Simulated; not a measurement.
Here is a job for the program.
Input:
```yaml
crystal:
  periodic: [false, false, false]
  atoms:
    - {symbol: N, position_ang: [0.00669643, 0.12471327, 0.03430287]}
    - {symbol: H, position_ang: [-0.85214990, -0.39082144, -0.12434158]}
    - {symbol: H, position_ang: [0.80527491, -0.48217148, -0.11577850]}
basis:
  gaussian:
    orbitals: def2-SVP
hamiltonian:
  xc: cam_b3lyp
total_charge: 1
magnetization: {spin_polarized: true, initial_magnetization: 2}
```

Problem. Predict the total energy from CAM-B3LYP/def2-SVP.

Solution. -55.3713 Eh

Problem. Predict the number of basis functions from CAM-B3LYP/def2-SVP.

Solution. 24

Problem. What <S^2> does CAM-B3LYP/def2-SVP give?

Solution. 2.004
